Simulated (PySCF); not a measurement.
CH5N, charge -1, doublet, at the geometry of the source list (a state made from the parent by changing its charge; the spin is typed, not shown lowest) (a gas-phase anion, which may not be bound at this level); PySCF with CASSCF(7,7)/def2-SVP.

Here is a job for PySCF.
```python
from pyscf import gto, scf, mcscf
import numpy

mol = gto.M(
    atom='''
C    -0.562700    0.100500   -0.019300
N     0.846500   -0.098400   -0.294000
H    -1.136900   -0.602700   -0.622000
H    -0.835900    1.111100   -0.318200
H    -0.850600   -0.037300    1.035000
H     1.133900   -1.033100   -0.019200
H     1.405700    0.560000    0.237700
''',
    basis='def2-svp',
    charge=-1,
    spin=1,
    verbose=4,
)

mf = scf.ROHF(mol)
mf.kernel()
mc = mcscf.CASSCF(mf, 7, 7)
mc.fix_spin_(ss=0.75)
mc.kernel()
occ = numpy.linalg.eigvalsh(mc.fcisolver.make_rdm1(mc.ci, mc.ncas, mc.nelecas))[::-1]
ss = mc.fcisolver.spin_square(mc.ci, mc.ncas, mc.nelecas)[0]
print('natural occupations', occ.round(4), ' <S^2>', round(ss, 4))
```

It wrote (shortened):

```
PySCF version 2.14.0

[INPUT] verbose = 4
[INPUT] num. atoms = 7
[INPUT] num. electrons = 19
[INPUT] charge = -1
[INPUT] spin (= nelec alpha-beta = 2S) = 1
[INPUT] symmetry False subgroup None
[INPUT] Mole.unit = angstrom
[INPUT] Symbol           X                Y                Z      unit          X                Y                Z       unit  Magmom
[...]
nuclear repulsion = 42.2071202903642
number of shells = 27
number of NR pGTOs = 83
number of NR cGTOs = 53
basis = def2-svp
ecp = {}

******** <class 'pyscf.scf.rohf.ROHF'> ********
method = ROHF
initial guess = minao
damping factor = 0
level_shift factor = 0
DIIS = <class 'pyscf.scf.diis.CDIIS'>
diis_start_cycle = 1
diis_space = 8
diis_damp = 0
SCF conv_tol = 1e-09
SCF conv_tol_grad = None
SCF max_cycles = 50
direct_scf = True
direct_scf_tol = 1e-13
num. doubly occ = 9  num. singly occ = 1
Set gradient conv threshold to 3.16228e-05
init E= -95.1813617737698
[...]
cycle= 1 E= -94.9442473132014  delta_E= 0.237  |g|= 0.283  |ddm|= 6.18
[...]
cycle= 2 E= -94.9665833515368  delta_E= -0.0223  |g|= 0.127  |ddm|= 1.72
[...]
cycle= 3 E= -94.970473748845  delta_E= -0.00389  |g|= 0.039  |ddm|= 0.396
[...]
cycle= 4 E= -94.9709808974841  delta_E= -0.000507  |g|= 0.00456  |ddm|= 0.162
[...]
cycle= 5 E= -94.9710082904385  delta_E= -2.74e-05  |g|= 0.00269  |ddm|= 0.105
[...]
cycle= 6 E= -94.971017543565  delta_E= -9.25e-06  |g|= 0.00151  |ddm|= 0.0723
[...]
cycle= 7 E= -94.9710250284951  delta_E= -7.48e-06  |g|= 0.00101  |ddm|= 0.102
[...]
cycle= 8 E= -94.9710288176558  delta_E= -3.79e-06  |g|= 0.000491  |ddm|= 0.0927
[...]
cycle= 9 E= -94.9710301227606  delta_E= -1.31e-06  |g|= 0.000138  |ddm|= 0.0797
[...]
cycle= 10 E= -94.9710301774642  delta_E= -5.47e-08  |g|= 3.81e-05  |ddm|= 0.0104
[...]
cycle= 11 E= -94.971030181372  delta_E= -3.91e-09  |g|= 9.88e-06  |ddm|= 0.00291
[...]
cycle= 12 E= -94.971030181558  delta_E= -1.86e-10  |g|= 2.49e-06  |ddm|= 0.000455
[...]
Extra cycle  E= -94.9710301815639  delta_E= -5.91e-12  |g|= 1.2e-06  |ddm|= 3.84e-05
converged SCF energy = -94.9710301815639

******** <class 'pyscf.mcscf.mc1step.CASSCF'> ********
CAS (4e+3e, 7o), ncore = 6, nvir = 40
max_cycle_macro = 50
max_cycle_micro = 4
conv_tol = 1e-07
conv_tol_grad = None
orbital rotation max_stepsize = 0.02
orbital rotation threshold for CI restart = 0.01
augmented hessian ah_max_cycle = 30
augmented hessian ah_conv_tol = 1e-12
augmented hessian ah_linear dependence = 1e-14
augmented hessian ah_level shift = 1e-08
augmented hessian ah_start_tol = 2.5
augmented hessian ah_start_cycle = 3
augmented hessian ah_grad_trust_region = 3
kf_trust_region = 3
kf_interval = 4
ci_response_space = 4
ci_grad_trust_region = 3
with_dep4 0
natorb = False
canonicalization = True
sorting_mo_energy = False
ao2mo_level = 2
internal_rotation = False
******** <class 'pyscf.fci.addons.SpinPenaltyFCISolver'> ********
max. cycles = 50
conv_tol = 1e-08
davidson only = True
linear dependence = 1e-12
level shift = 0.001
max iter space = 12
nroots = 1
pspace_size = 400
spin = None
CASCI E = -94.9741654092078  S^2 = 0.7500000
Set conv_tol_grad to 0.000316228
macro iter   1 ( 21 JK    4 micro), CASSCF E = -94.9802162417177  dE = -6.05083251e-03  S^2 = 0.7500000
               |grad[o]|=0.00794  |grad[c]|=0.0253  |ddm|=0.0544  |maxRot[o]|=0.213
macro iter   2 ( 21 JK    4 micro), CASSCF E = -94.9892107782588  dE = -8.99453654e-03  S^2 = 0.7500000
               |grad[o]|=0.0126  |grad[c]|=0.0125  |ddm|=0.0123  |maxRot[o]|=0.199
macro iter   3 ( 21 JK    4 micro), CASSCF E = -94.9998641043194  dE = -1.06533261e-02  S^2 = 0.7500000
               |grad[o]|=0.0184  |grad[c]|=0.014  |ddm|=0.0127  |maxRot[o]|=0.191
macro iter   4 ( 21 JK    4 micro), CASSCF E = -95.0083290202296  dE = -8.46491591e-03  S^2 = 0.7500000
               |grad[o]|=0.0204  |grad[c]|=0.0136  |ddm|=0.0132  |maxRot[o]|=0.158
macro iter   5 ( 12 JK    3 micro), CASSCF E = -95.0165075834618  dE = -8.17856323e-03  S^2 = 0.7500000
               |grad[o]|=0.0222  |grad[c]|=0.0159  |ddm|=0.016  |maxRot[o]|=0.146
macro iter   6 ( 21 JK    4 micro), CASSCF E = -95.0182617323910  dE = -1.75414893e-03  S^2 = 0.7500000
               |grad[o]|=0.0205  |grad[c]|=0.00941  |ddm|=0.00826  |maxRot[o]|=0.133
macro iter   7 ( 21 JK    4 micro), CASSCF E = -95.0183338880660  dE = -7.21556749e-05  S^2 = 0.7500000
               |grad[o]|=0.0193  |grad[c]|=0.0102  |ddm|=0.00409  |maxRot[o]|=0.0238
macro iter   8 ( 12 JK    3 micro), CASSCF E = -95.0188539932307  dE = -5.20105165e-04  S^2 = 0.7500000
               |grad[o]|=0.0195  |grad[c]|=0.00182  |ddm|=0.00223  |maxRot[o]|=0.0161
macro iter   9 ( 21 JK    4 micro), CASSCF E = -95.0187516546620  dE =  1.02338569e-04  S^2 = 0.7500000
               |grad[o]|=0.0188  |grad[c]|=0.0101  |ddm|=0.00386  |maxRot[o]|=0.0115
macro iter  10 ( 21 JK    4 micro), CASSCF E = -95.0210685462568  dE = -2.31689159e-03  S^2 = 0.7500000
               |grad[o]|=0.019  |grad[c]|=0.00285  |ddm|=0.00319  |maxRot[o]|=0.048
macro iter  11 ( 21 JK    4 micro), CASSCF E = -95.0244102448356  dE = -3.34169858e-03  S^2 = 0.7500000
               |grad[o]|=0.0166  |grad[c]|=0.00435  |ddm|=0.00159  |maxRot[o]|=0.0875
macro iter  12 ( 16 JK    4 micro), CASSCF E = -95.0266409221382  dE = -2.23067730e-03  S^2 = 0.7500000
               |grad[o]|=0.012  |grad[c]|=0.00878  |ddm|=0.0038  |maxRot[o]|=0.0885
macro iter  13 ( 21 JK    4 micro), CASSCF E = -95.0266598405576  dE = -1.89184193e-05  S^2 = 0.7500000
               |grad[o]|=0.00687  |grad[c]|=0.00788  |ddm|=0.00152  |maxRot[o]|=0.00568
macro iter  14 ( 21 JK    4 micro), CASSCF E = -95.0266895024113  dE = -2.96618537e-05  S^2 = 0.7500000
               |grad[o]|=0.00763  |grad[c]|=0.0089  |ddm|=0.00131  |maxRot[o]|=0.00418
macro iter  15 ( 21 JK    4 micro), CASSCF E = -95.0267133328911  dE = -2.38304798e-05  S^2 = 0.7500000
               |grad[o]|=0.00749  |grad[c]|=0.00941  |ddm|=0.00144  |maxRot[o]|=0.00335
[...]
macro iter  22 ( 21 JK    4 micro), CASSCF E = -95.0268043171947  dE = -8.72910921e-06  S^2 = 0.7500000
               |grad[o]|=0.00712  |grad[c]|=0.00964  |ddm|=0.00216  |maxRot[o]|=0.00148
macro iter  23 ( 21 JK    4 micro), CASSCF E = -95.0268124028158  dE = -8.08562118e-06  S^2 = 0.7500000
               |grad[o]|=0.00709  |grad[c]|=0.00963  |ddm|=0.00217  |maxRot[o]|=0.0014
macro iter  24 ( 21 JK    4 micro), CASSCF E = -95.0268199935792  dE = -7.59076339e-06  S^2 = 0.7500000
               |grad[o]|=0.00706  |grad[c]|=0.00961  |ddm|=0.00217  |maxRot[o]|=0.00135
macro iter  25 ( 21 JK    4 micro), CASSCF E = -95.0268272080186  dE = -7.21443932e-06  S^2 = 0.7500000
               |grad[o]|=0.00703  |grad[c]|=0.0096  |ddm|=0.00218  |maxRot[o]|=0.00131
macro iter  26 ( 21 JK    4 micro), CASSCF E = -95.0268341293705  dE = -6.92135195e-06  S^2 = 0.7500000
               |grad[o]|=0.00701  |grad[c]|=0.00959  |ddm|=0.00218  |maxRot[o]|=0.00128
macro iter  27 ( 21 JK    4 micro), CASSCF E = -95.0268408276187  dE = -6.69824820e-06  S^2 = 0.7500000
               |grad[o]|=0.00698  |grad[c]|=0.00959  |ddm|=0.00218  |maxRot[o]|=0.00131
macro iter  28 ( 21 JK    4 micro), CASSCF E = -95.0268473439309  dE = -6.51631214e-06  S^2 = 0.7500000
               |grad[o]|=0.00696  |grad[c]|=0.00959  |ddm|=0.00219  |maxRot[o]|=0.0014
macro iter  29 ( 21 JK    4 micro), CASSCF E = -95.0268537174948  dE = -6.37356396e-06  S^2 = 0.7500000
               |grad[o]|=0.00693  |grad[c]|=0.0096  |ddm|=0.0022  |maxRot[o]|=0.0015
macro iter  30 ( 21 JK    4 micro), CASSCF E = -95.0268599588984  dE = -6.24140355e-06  S^2 = 0.7500000
               |grad[o]|=0.00691  |grad[c]|=0.0096  |ddm|=0.0022  |maxRot[o]|=0.00161
macro iter  31 ( 21 JK    4 micro), CASSCF E = -95.0268660822250  dE = -6.12332661e-06  S^2 = 0.7500000
               |grad[o]|=0.00689  |grad[c]|=0.00962  |ddm|=0.00221  |maxRot[o]|=0.00173
macro iter  32 ( 21 JK    4 micro), CASSCF E = -95.0268720714918  dE = -5.98926678e-06  S^2 = 0.7500000
               |grad[o]|=0.00686  |grad[c]|=0.00963  |ddm|=0.00222  |maxRot[o]|=0.00186
macro iter  33 ( 21 JK    4 micro), CASSCF E = -95.0268779170487  dE = -5.84555697e-06  S^2 = 0.7500000
               |grad[o]|=0.00684  |grad[c]|=0.00965  |ddm|=0.00224  |maxRot[o]|=0.002
macro iter  34 ( 21 JK    4 micro), CASSCF E = -95.0268835775981  dE = -5.66054936e-06  S^2 = 0.7500000
               |grad[o]|=0.00682  |grad[c]|=0.00967  |ddm|=0.00225  |maxRot[o]|=0.00215
macro iter  35 ( 21 JK    4 micro), CASSCF E = -95.0268890221808  dE = -5.44458265e-06  S^2 = 0.7500000
               |grad[o]|=0.00679  |grad[c]|=0.00969  |ddm|=0.00227  |maxRot[o]|=0.0023
macro iter  36 ( 21 JK    4 micro), CASSCF E = -95.0268941903557  dE = -5.16817495e-06  S^2 = 0.7500000
               |grad[o]|=0.00677  |grad[c]|=0.00972  |ddm|=0.00229  |maxRot[o]|=0.00246
macro iter  37 ( 21 JK    4 micro), CASSCF E = -95.0268990408326  dE = -4.85047688e-06  S^2 = 0.7500000
               |grad[o]|=0.00674  |grad[c]|=0.00976  |ddm|=0.00232  |maxRot[o]|=0.00262
macro iter  38 ( 21 JK    4 micro), CASSCF E = -95.0269035131580  dE = -4.47232541e-06  S^2 = 0.7500000
               |grad[o]|=0.00671  |grad[c]|=0.00979  |ddm|=0.00234  |maxRot[o]|=0.00277
macro iter  39 ( 21 JK    4 micro), CASSCF E = -95.0269075829505  dE = -4.06979251e-06  S^2 = 0.7500000
               |grad[o]|=0.00669  |grad[c]|=0.00983  |ddm|=0.00237  |maxRot[o]|=0.0029
macro iter  40 ( 21 JK    4 micro), CASSCF E = -95.0269112254544  dE = -3.64250393e-06  S^2 = 0.7500000
               |grad[o]|=0.00666  |grad[c]|=0.00988  |ddm|=0.00241  |maxRot[o]|=0.00302
macro iter  41 ( 21 JK    4 micro), CASSCF E = -95.0269144712327  dE = -3.24577827e-06  S^2 = 0.7500000
               |grad[o]|=0.00663  |grad[c]|=0.00992  |ddm|=0.00244  |maxRot[o]|=0.0031
macro iter  42 ( 21 JK    4 micro), CASSCF E = -95.0269173654268  dE = -2.89419407e-06  S^2 = 0.7500000
               |grad[o]|=0.0066  |grad[c]|=0.00997  |ddm|=0.00248  |maxRot[o]|=0.00313
macro iter  43 ( 21 JK    4 micro), CASSCF E = -95.0269200089871  dE = -2.64356032e-06  S^2 = 0.7500000
               |grad[o]|=0.00657  |grad[c]|= 0.01  |ddm|=0.00252  |maxRot[o]|=0.00312
macro iter  44 ( 21 JK    4 micro), CASSCF E = -95.0269225089367  dE = -2.49994959e-06  S^2 = 0.7500000
               |grad[o]|=0.00654  |grad[c]|=0.0101  |ddm|=0.00256  |maxRot[o]|=0.00305
macro iter  45 ( 21 JK    4 micro), CASSCF E = -95.0269249924255  dE = -2.48348884e-06  S^2 = 0.7500000
               |grad[o]|=0.00651  |grad[c]|=0.0101  |ddm|=0.0026  |maxRot[o]|=0.00292
macro iter  46 ( 21 JK    4 micro), CASSCF E = -95.0269275683406  dE = -2.57591510e-06  S^2 = 0.7500000
               |grad[o]|=0.00648  |grad[c]|=0.0101  |ddm|=0.00264  |maxRot[o]|=0.00288
macro iter  47 ( 21 JK    4 micro), CASSCF E = -95.0269303105754  dE = -2.74223478e-06  S^2 = 0.7500000
               |grad[o]|=0.00645  |grad[c]|=0.0102  |ddm|=0.00267  |maxRot[o]|=0.00301
macro iter  48 ( 21 JK    4 micro), CASSCF E = -95.0269332543241  dE = -2.94374870e-06  S^2 = 0.7500000
               |grad[o]|=0.00642  |grad[c]|=0.0102  |ddm|=0.0027  |maxRot[o]|=0.0031
macro iter  49 ( 21 JK    4 micro), CASSCF E = -95.0269364012806  dE = -3.14695647e-06  S^2 = 0.7500000
               |grad[o]|=0.00638  |grad[c]|=0.0102  |ddm|=0.00273  |maxRot[o]|=0.00317
macro iter  50 ( 21 JK    4 micro), CASSCF E = -95.0269397156776  dE = -3.31439696e-06  S^2 = 0.7500000
               |grad[o]|=0.00635  |grad[c]|=0.0102  |ddm|=0.00275  |maxRot[o]|=0.00321
1-step CASSCF not converged,  50 macro (1027 JK 198 micro) steps
CASSCF canonicalization
Density matrix diagonal elements [1.98200268 1.97916246 1.98072501 0.9999341  0.01867485 0.01975117
 0.01974972]
CASSCF energy = -95.0269397156776
CASCI E = -95.0269397156776  E(CI) = -10.3755865186640  S^2 = 0.7500000
natural occupations [1.9839 1.9792 1.9789 1.0003 0.0198 0.0197 0.0182]  <S^2> 0.75
```

The run did not converge; its last values are not results.
